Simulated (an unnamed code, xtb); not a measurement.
## C3H6S: which of two isomers lies lower

Structure X: `C[C@@H]1CS1`, a singlet. Structure Y: `CC(C)=S`, a singlet. Both are isolated molecules in the gas phase, relaxed with r2SCAN-D4/def2-SVP.

X (Å):

```xyz
10

C    -1.2846   -0.6116    1.4666
C    -0.2484    0.0075    0.5660
C    -0.4762    1.3423   -0.0364
S    -0.5405   -0.0211   -1.2417
H    -1.1542   -0.2524    2.5023
H    -1.1980   -1.7087    1.4768
H    -2.2988   -0.3517    1.1277
H     0.7925   -0.2258    0.8283
H     0.3734    2.0269   -0.1421
H    -1.4356    1.8348    0.1657
```

Y (Å):

```xyz
10

C    -1.0565   -0.8884    1.2819
C    -1.2243    0.5456    0.8726
C    -0.1655    1.0706   -0.0522
S    -2.4688    1.4677    1.3954
H    -1.8594   -1.2158    1.9534
H    -1.0364   -1.5379    0.3883
H    -0.0805   -1.0279    1.7806
H    -0.1353    0.4646   -0.9757
H     0.8310    0.9646    0.4131
H    -0.3378    2.1222   -0.3116
```

Problem. Estimate E(Y) − E(X) at the level CCSD(T)/def2-SVP + ΔMP2/def2-TZVPP.

Solution. Calculated at CCSD(T)/def2-SVP + ΔMP2/def2-TZVPP: E(Y) − E(X) = −2.5 kcal/mol, so structure Y lies lower.

The same difference at several levels:

| level | geometry | E(Y) − E(X) (kcal/mol) | departure from the last row (kcal/mol) | job, with rough time for the two |
| --- | --- | --- | --- | --- |
| GFN2-xTB | GFN2-xTB | +0.7 | +3.2 | optimisation |
| HF/STO-3G | GFN2-xTB | +9.7 | +12.2 | single point, 0.32 s |
| r2SCAN-D4/def2-SVP//GFN2-xTB | GFN2-xTB | −3.3 | −0.8 | single point, 3.1 s |
| r2SCAN-D4/def2-SVP | r2SCAN-D4/def2-SVP | −3.3 | −0.8 | optimisation, 23 s |
| HF/def2-SVP | r2SCAN-D4/def2-SVP | −5.2 | −2.7 | part of the CCSD(T) run |
| MP2/def2-SVP | r2SCAN-D4/def2-SVP | −3.3 | −0.8 | part of the CCSD(T) run |
| CCSD(T)/def2-SVP | r2SCAN-D4/def2-SVP | −5.5 | −2.9 | single point |
| CCSD(T)/def2-SVP + ΔMP2/def2-TZVPP | r2SCAN-D4/def2-SVP | −2.5 |  | single point, 23 s |

As drawn, Y has 1 C=S in place of 2 C–S. Structure X has a 3-membered ring, Y no ring.

GFN2-xTB, HF/STO-3G put the two in the other order. The largest departure from CCSD(T)/def2-SVP + ΔMP2/def2-TZVPP is that of HF/STO-3G, 12.2 kcal/mol. The last row adds to CCSD(T) the change of the MP2 difference between the two basis sets, here +2.9 kcal/mol.

With harmonic frequencies from r2SCAN-D4/def2-SVP (ideal gas, rigid rotor, one conformer each, 298.15 K, 1 atm): on the last row, ΔE + ΔZPE = −3.6, ΔH = −3.0, ΔG = −4.3 kcal/mol.

The correlated steps freeze 8 core orbitals. Mirror images aren't counted in ΔG. Run with the unnamed code, xtb 6.7.1; the last row on 1 thread of AMD EPYC 9R14 (Zen 4) on a shared host.

Wall times with 10 atoms in the input: unnamed code (12 runs), 0.16 to 98 s each. They ran on one thread of AMD EPYC 9R14 (Zen 4). The machines were shared with other jobs. The unnamed code was a development build.
